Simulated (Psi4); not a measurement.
# NO2 (SMILES [O]N=O): UMP2/cc-pVTZ, part 2 of 2

Psi4 1.11. The steps go on from the part before.

### 3 The quartet at the same level

input.in

```
memory 2200 mb

molecule {
  0 4
  O      0.209760    -1.082190     0.000620
  N     -0.265470    -0.009110    -0.145890
  O      0.055690     1.091300     0.145270
  symmetry c1
}

set {
  basis           cc-pVTZ
  reference       uhf
  puream          true
  e_convergence   1e-09
  d_convergence   1e-08
  scf_type        pk
  num_frozen_docc 3
  mp2_type        conv
  maxiter         100
}

energy('mp2')
```

The run is started by

```sh
psi4 -n 1 input.in input.out
```

input.out:

```text
Psi4 1.11 release

   => Loading Basis Set <=

    Name: CC-PVTZ
    Role: ORBITAL
    Keyword: BASIS

         ---------------------------------------------------------
                                   SCF
                              UHF Reference
                        1 Threads,   2098 MiB Core
         ---------------------------------------------------------

  ==> Geometry <==

    Molecular point group: c1
    Full point group: Cs

    Geometry (in Angstrom), charge = 0, multiplicity = 4:

       Center              X                  Y                   Z               Mass
    ------------   -----------------  -----------------  -----------------  -----------------
         O            0.171293286341    -1.087194269059     0.000000000000    15.994914619570
         N           -0.316027428179    -0.009545003017    -0.000000000000    14.003074004430
         O            0.105379366779     1.095550636492     0.000000000000    15.994914619570

  Running in c1 symmetry.

  Rotational constants: A =      8.37623  B =      0.44202  C =      0.41986 [cm^-1]
  Rotational constants: A = 251113.09708  B =  13251.45142  C =  12587.21347 [MHz]
  Nuclear repulsion =   65.620562169471711

  Charge       = 0
  Multiplicity = 4
  Electrons    = 23
  Nalpha       = 13
  Nbeta        = 10

  ==> Algorithm <==

  SCF Algorithm Type is PK.
  DIIS enabled.
  MOM disabled.
  Fractional occupation disabled.
  Guess Type is SAD.
  Energy threshold   = 1.00e-09
  Density threshold  = 1.00e-08
  Integral threshold = 1.00e-12

  ==> Primary Basis <==

  Basis Set: CC-PVTZ
    Blend: CC-PVTZ
    Number of shells: 30
    Number of basis functions: 90
    Number of Cartesian functions: 105
    Spherical Harmonics?: true
    Max angular momentum: 3

  ==> Integral Setup <==

  Using in-core PK algorithm.
   Calculation information:
      Number of atoms:                   3
      Number of AO shells:              30
      Number of primitives:             78
      Number of atomic orbitals:       105
      Number of basis functions:        90

      Integral cutoff                 1.00e-12
      Number of threads:                 1

  Performing in-core PK
  Using 16773120 doubles for integral storage.
  We computed 108255 shell quartets total.
  Whereas there are 108345 unique shell quartets.

  ==> DiskJK: Disk-Based J/K Matrices <==

    J tasked:                  Yes
    K tasked:                  Yes
    wK tasked:                  No
    Memory [MiB]:             1573
    Schwarz Cutoff:          1E-12

  Minimum eigenvalue in the overlap matrix is 2.3291767541E-03.
  Reciprocal condition number of the overlap matrix is 5.2138242155E-04.
    Using symmetric orthogonalization.

  ==> Pre-Iterations <==

  SCF Guess: Superposition of Atomic Densities via on-the-fly atomic UHF (no occupation information).

   -------------------------
    Irrep   Nso     Nmo
   -------------------------
     A         90      90
   -------------------------
    Total      90      90
   -------------------------

  ==> Iterations <==

                        Total Energy        Delta E     RMS |[F,P]|

   @UHF iter SAD:  -203.54951202897166   -2.03550e+02   0.00000e+00
   @UHF iter   1:  -203.93344626181596   -3.83934e-01   3.97002e-03 ADIIS/DIIS
   @UHF iter   2:  -203.99610584628488   -6.26596e-02   1.92380e-03 ADIIS/DIIS
   @UHF iter   3:  -204.00993001441921   -1.38242e-02   7.86415e-04 ADIIS/DIIS
   @UHF iter   4:  -204.01526529838202   -5.33528e-03   3.23699e-04 ADIIS/DIIS
   @UHF iter   5:  -204.01656512829666   -1.29983e-03   1.75773e-04 ADIIS/DIIS
   @UHF iter   6:  -204.01721080087842   -6.45673e-04   9.11801e-05 DIIS
   @UHF iter   7:  -204.01740086537200   -1.90064e-04   3.55071e-05 DIIS
   @UHF iter   8:  -204.01742971669344   -2.88513e-05   1.15994e-05 DIIS
   @UHF iter   9:  -204.01743223044542   -2.51375e-06   5.47988e-06 DIIS
   @UHF iter  10:  -204.01743283755934   -6.07114e-07   1.98192e-06 DIIS
   @UHF iter  11:  -204.01743290923940   -7.16801e-08   5.37226e-07 DIIS
   @UHF iter  12:  -204.01743291273712   -3.49772e-09   1.93351e-07 DIIS
   @UHF iter  13:  -204.01743291317288   -4.35762e-10   7.15666e-08 DIIS
   @UHF iter  14:  -204.01743291321884   -4.59579e-11   3.83553e-08 DIIS
   @UHF iter  15:  -204.01743291323214   -1.33014e-11   1.18835e-08 DIIS
   @UHF iter  16:  -204.01743291323308   -9.37916e-13   5.83528e-09 DIIS
  Energy and wave function converged.

  ==> Post-Iterations <==

   @Spin Contamination Metric:   4.305974316E-02
   @S^2 Expected:                3.750000000E+00
   @S^2 Observed:                3.793059743E+00
   @S   Expected:                1.500000000E+00
   @S   Observed:                1.500000000E+00

    Orbital Energies [Eh]
    ---------------------

    Alpha Occupied:

       1A    -20.716286     2A    -20.716262     3A    -15.718354
       4A     -1.706302     5A     -1.545957     6A     -0.999616
       7A     -0.859461     8A     -0.854407     9A     -0.828777
      10A     -0.691440    11A     -0.668907    12A     -0.497405
      13A     -0.379520

    Alpha Virtual:

      14A      0.362974    15A      0.427086    16A      0.569788
      17A      0.579513    18A      0.589694    19A      0.675241
      20A      0.715087    21A      0.755743    22A      0.783854
      23A      0.803357    24A      0.817033    25A      0.849467
      26A      1.124511    27A      1.132971    28A      1.314892
      29A      1.492880    30A      1.514135    31A      1.563272
      32A      1.667908    33A      1.729240    34A      1.796443
      35A      1.843269    36A      1.993896    37A      2.234730
      38A      2.328851    39A      2.437771    40A      2.468904
      41A      2.488881    42A      2.646194    43A      3.235094
      44A      3.311891    45A      3.629377    46A      3.973293
      47A      3.995718    48A      4.016401    49A      4.064005
      50A      4.084516    51A      4.122753    52A      4.255046
      53A      4.331976    54A      4.350540    55A      4.585796
      56A      4.680043    57A      4.726166    58A      4.782824
      59A      4.866409    60A      4.907305    61A      5.021098
      62A      5.075700    63A      5.437433    64A      5.437445
      65A      5.465708    66A      5.472972    67A      5.507574
      68A      5.828469    69A      5.887722    70A      5.930361
      71A      5.963397    72A      6.381288    73A      6.593701
      74A      6.596738    75A      6.644419    76A      6.650533
      77A      6.801158    78A      6.882191    79A      6.988226
      80A      6.997160    81A      7.034619    82A      7.317946
      83A      7.320231    84A      7.352421    85A      7.502823
      86A      7.732942    87A      8.031710    88A      8.219825
      89A     12.814309    90A     14.468413

    Beta Occupied:

       1A    -20.666218     2A    -20.666201     3A    -15.674716
       4A     -1.572203     5A     -1.389909     6A     -0.838497
       7A     -0.735970     8A     -0.683947     9A     -0.575044
      10A     -0.522959

    Beta Virtual:

      11A      0.002247    12A      0.142748    13A      0.221891
      14A      0.428699    15A      0.463320    16A      0.624027
      17A      0.633424    18A      0.670699    19A      0.703953
      20A      0.759567    21A      0.786682    22A      0.858373
      23A      0.877476    24A      0.877960    25A      0.967248
      26A      1.179200    27A      1.189419    28A      1.372058
      29A      1.530924    30A      1.552075    31A      1.636106
      32A      1.737451    33A      1.807992    34A      1.882885
      35A      1.907771    36A      2.073768    37A      2.284197
      38A      2.375538    39A      2.478911    40A      2.509601
      41A      2.543105    42A      2.711916    43A      3.348800
      44A      3.374560    45A      3.657195    46A      4.027821
      47A      4.083234    48A      4.116478    49A      4.123496
      50A      4.131554    51A      4.185665    52A      4.337972
      53A      4.375900    54A      4.398624    55A      4.650791
      56A      4.728770    57A      4.793288    58A      4.867057
      59A      4.938780    60A      4.957744    61A      5.058684
      62A      5.127793    63A      5.496642    64A      5.497038
      65A      5.530587    66A      5.537606    67A      5.546880
      68A      5.881051    69A      5.933160    70A      5.978901
      71A      6.017044    72A      6.448579    73A      6.700361
      74A      6.704100    75A      6.753753    76A      6.761315
      77A      6.852247    78A      6.945950    79A      7.037232
      80A      7.047970    81A      7.080869    82A      7.352678
      83A      7.381559    84A      7.388439    85A      7.533507
      86A      7.767984    87A      8.071006    88A      8.271501
      89A     12.856509    90A     14.510996

    Final Occupation by Irrep:
              A
    DOCC [    10 ]
    SOCC [     3 ]
    NA   [    13 ]
    NB   [    10 ]

  @UHF Final Energy:  -204.01743291323308

   => Energetics <=

    Nuclear Repulsion Energy =             65.6205621694717109
    One-Electron Energy =                -409.7676314480812039
    Two-Electron Energy =                 140.1296363653763990
    Total Energy =                       -204.0174329132330797

  UHF NO Occupations:
  HONO-2 :   11  A 1.0000000
  HONO-1 :   12  A 1.0000000
  HONO-0 :   13  A 1.0000000
  LUNO+0 :   14  A 0.0116704
  LUNO+1 :   15  A 0.0032755
  LUNO+2 :   16  A 0.0024182
  LUNO+3 :   17  A 0.0016888

Computation Completed

Properties will be evaluated at   0.000000,   0.000000,   0.000000 [a0]

Properties computed using the SCF density matrix

 Multipole Moments:

 ------------------------------------------------------------------------------------
     Multipole            Electronic (a.u.)      Nuclear  (a.u.)        Total (a.u.)
 ------------------------------------------------------------------------------------

 L = 1.  Multiply by 2.5417464519 to convert [e a0] to [Debye]
 Dipole X            :          0.0317127            0.0022473            0.0339600
 Dipole Y            :          0.0009639            0.0000679            0.0010318
 Dipole Z            :          0.0000000            0.0000000            0.0000000
 Magnitude           :                                                    0.0339756

 ------------------------------------------------------------------------------------

	total time  =          3 seconds =       0.05 minutes
 MINTS: Wrapper to libmints.

   Calculation information:
      Number of threads:                 1
      Number of atoms:                   3
      Number of AO shells:              30
      Number of SO shells:              30
      Number of primitives:             78
      Number of atomic orbitals:       105
      Number of basis functions:        90

      Number of irreps:                  1
      Integral cutoff                 1.00e-12
      Number of functions per irrep: [  90 ]

 OEINTS: Overlap, kinetic, potential, dipole, and quadrupole integrals
         stored in file 35.

      Computing two-electron integrals...done
      Computed 4108249 non-zero two-electron integrals.
        Stored in file 33.

  Module OCC Options:
  ----------------------------------------------------------------------------
  ACTIVE                        => (empty)
  BASIS_RELATIVISTIC            => (empty)
  BENCH                         => (empty)
  CACHELEVEL                    => (empty)
  CCL_ENERGY                    => (empty)
  CC_MAXITER                    => (empty)
  CC_TYPE                       => (empty)
  CEPA_OS_SCALE                 => (empty)
  CEPA_SOS_SCALE                => (empty)
  CEPA_SS_SCALE                 => (empty)
  CEPA_TYPE                     => (empty)
  CI_TYPE                       => (empty)
  CUBEPROP_BASIS_FUNCTIONS      => (empty)
  CUBEPROP_FILEPATH             => (empty)
  CUBEPROP_ISOCONTOUR_THRESHOLD => (empty)
  CUBEPROP_ORBITALS             => (empty)
  CUBEPROP_TASKS                => (empty)
  CUBIC_BASIS_TOLERANCE         => (empty)
  CUBIC_BLOCK_MAX_POINTS        => (empty)
  CUBIC_GRID_OVERAGE            => (empty)
  CUBIC_GRID_SPACING            => (empty)
  CUTOFF                        => (empty)
  DDX                           => (empty)
  DEBUG                         => (empty)
  DERTYPE                       => (empty)
  DF_BASIS_CC                   => (empty)
  DIE_IF_NOT_CONVERGED          => (empty)
  DIIS_MAX_VECS                 => (empty)
  DIIS_MIN_VECS                 => (empty)
  DKH_ORDER                     => (empty)
  DOCC                          => (empty)
  DO_DIIS                       => (empty)
  DO_LEVEL_SHIFT                => (empty)
  DO_SCS                        => (empty)
  DO_SOS                        => (empty)
  E3_SCALE                      => (empty)
  EA_POLES                      => (empty)
  EKT_EA                        => (empty)
  EKT_IP                        => (empty)
  EP_EA_POLES                   => (empty)
  EP_IP_POLES                   => (empty)
  EP_MAXITER                    => (empty)
  EXTERNAL_POTENTIAL_SYMMETRY   => (empty)
  E_CONVERGENCE                 => 1e-09           !
  FREEZE_CORE                   => (empty)
  FREEZE_CORE_POLICY            => (empty)
  FROZEN_DOCC                   => (empty)
  FROZEN_UOCC                   => (empty)
  INTEGRAL_PACKAGE              => (empty)
  IP_POLES                      => (empty)
  LEVEL_SHIFT                   => (empty)
  LITERAL_CFOUR                 => (empty)
  LS_THC_BASIS_TOLERANCE        => (empty)
  LS_THC_DF                     => (empty)
  LS_THC_PRUNING_SCHEME         => (empty)
  LS_THC_RADIAL_POINTS          => (empty)
  LS_THC_SPHERICAL_POINTS       => (empty)
  LS_THC_S_EPSILON              => (empty)
  LS_THC_WEIGHTS_TOLERANCE      => (empty)
  MAT_NUM_COLUMN_PRINT          => (empty)
  MAX_MOGRAD_CONVERGENCE        => (empty)
  MAX_RADIAL_MOMENT             => (empty)
  MBIS_D_CONVERGENCE            => (empty)
  MBIS_MAXITER                  => (empty)
  MBIS_PRUNING_SCHEME           => (empty)
  MBIS_RADIAL_POINTS            => (empty)
  MBIS_SPHERICAL_POINTS         => (empty)
  MOGRAD_DAMPING                => (empty)
  MOLDEN_WITH_VIRTUAL           => (empty)
  MO_MAXITER                    => (empty)
  MO_READ                       => (empty)
  MO_STEP_MAX                   => (empty)
  MO_WRITE                      => (empty)
  MP2_OS_SCALE                  => (empty)
  MP2_SOS_SCALE                 => (empty)
  MP2_SOS_SCALE2                => (empty)
  MP2_SS_SCALE                  => (empty)
  MP2_TYPE                      => CONV            !
  MP_TYPE                       => (empty)
  NAT_ORBS                      => (empty)
  NUM_FROZEN_DOCC               => 3               !
  NUM_FROZEN_UOCC               => (empty)
  NUM_GPUS                      => (empty)
  OCC_ORBS_PRINT                => (empty)
  OEPROP                        => (empty)
  OPT_METHOD                    => (empty)
  ORBITAL_OPTIMIZER_PACKAGE     => (empty)
  ORB_OPT                       => FALSE           !
  ORB_RESP_SOLVER               => (empty)
  ORTH_TYPE                     => (empty)
  OS_SCALE                      => (empty)
  PARENT_SYMMETRY               => (empty)
  PCG_BETA_TYPE                 => (empty)
  PCG_CONVERGENCE               => (empty)
  PCG_MAXITER                   => (empty)
  PCM                           => (empty)
  PE                            => (empty)
  PRINT                         => (empty)
  PRINT_NOONS                   => (empty)
  PROPERTIES                    => (empty)
  PROPERTIES_ORIGIN             => (empty)
  PUREAM                        => TRUE            !
  QC_MODULE                     => (empty)
  RAS1                          => (empty)
  RAS2                          => (empty)
  RAS3                          => (empty)
  RAS4                          => (empty)
  RELATIVISTIC                  => (empty)
  RELAXED                       => (empty)
  REMP_A                        => (empty)
  RESTRICTED_DOCC               => (empty)
  RESTRICTED_UOCC               => (empty)
  RMS_MOGRAD_CONVERGENCE        => (empty)
  R_CONVERGENCE                 => (empty)
  SCF_TYPE                      => PK              !
  SCREENING                     => (empty)
  SCS_TYPE                      => (empty)
  SOCC                          => (empty)
  SOS_TYPE                      => (empty)
  SPIN_SCALE_TYPE               => NONE            !
  SS_SCALE                      => (empty)
  SYMMETRIZE                    => (empty)
  TPDM_ABCD_TYPE                => (empty)
  WFN                           => (empty)
  WFN_TYPE                      => OMP2            !
  WRITER_FILE_LABEL             => (empty)
  ZORA_BASIS_TOLERANCE          => (empty)
  ZORA_NR_DEBUG                 => (empty)
  ZORA_PRUNING_SCHEME           => (empty)
  ZORA_RADIAL_POINTS            => (empty)
  ZORA_SPHERICAL_POINTS         => (empty)

 ==============================================================================
 ==============================================================================
 ==============================================================================

                             MP2

 ==============================================================================
 ==============================================================================
 ==============================================================================

	MO spaces per irreps...

	IRREP   FC   AOCC  BOCC  AVIR    BVIR  FV
	==========================================
	   A     3    10     7    77     80     0
	==========================================

	Computing MP2 energy using SCF MOs (Canonical MP2)...
	==============================================================================
	Nuclear Repulsion Energy (a.u.)    :    65.62056216947171
	SCF Energy (a.u.)                  :  -204.01743291323308
	REF Energy (a.u.)                  :  -204.01743291323308
	Alpha-Alpha Contribution (a.u.)    :    -0.08737019681426
	Alpha-Beta Contribution (a.u.)     :    -0.40757182653519
	Beta-Beta Contribution (a.u.)      :    -0.06555684830780
	Scaled_SS Correlation Energy (a.u.):    -0.05097568170735
	Scaled_OS Correlation Energy (a.u.):    -0.48908619184222
	SCS-MP2 Total Energy (a.u.)        :  -204.55749478678266
	SOS-MP2 Total Energy (a.u.)        :  -204.50651910507531
	SCSN-MP2 Total Energy (a.u.)       :  -204.28658451264792
	SCS-MP2-VDW Total Energy (a.u.)    :  -204.61558837375915
	SOS-PI-MP2 Total Energy (a.u.)     :  -204.58803347038233
	MP2 Correlation Energy (a.u.)      :    -0.56049887165725
	MP2 Total Energy (a.u.)            :  -204.57793178489032
	==============================================================================

	total time  =          2 seconds =       0.03 minutes

    Psi4 run time: 0:00:06.33
```

Run time: 7.8 s. Hardware: 1 thread of Intel Xeon Platinum 8259CL at 2.50GHz (Skylake/Cascade Lake), shared host; peak memory 0.48 GiB.

### 4 Summary of results

The summary covers parts 1 to 2.

At UMP2/cc-pVTZ, 3 core orbitals frozen:

| quantity | value |
| --- | --- |
| doublet: total energy | -204.77854 Eh |
| doublet: HOMO energy (Hartree–Fock orbitals) (highest over α and β) | -13.51 eV |
| doublet: LUMO energy (Hartree–Fock orbitals) (lowest over α and β) | 1.24 eV |
| doublet: correlation energy (3 core orbitals frozen) | -665.8 mEh |
| doublet: ⟨S²⟩ of the reference determinant | 0.769 |
| quartet: total energy | -204.57793 Eh |
| quartet: HOMO energy (Hartree–Fock orbitals) (highest over α and β) | -10.33 eV |
| quartet: LUMO energy (Hartree–Fock orbitals) (lowest over α and β) | 0.06 eV |
| quartet: correlation energy (3 core orbitals frozen) | -560.5 mEh |
| quartet: ⟨S²⟩ of the reference determinant | 3.793 |
| vertical energy of the quartet above the doublet | 5.459 eV |

At this shape the quartet lies 5.46 eV (527 kJ/mol) above the doublet.
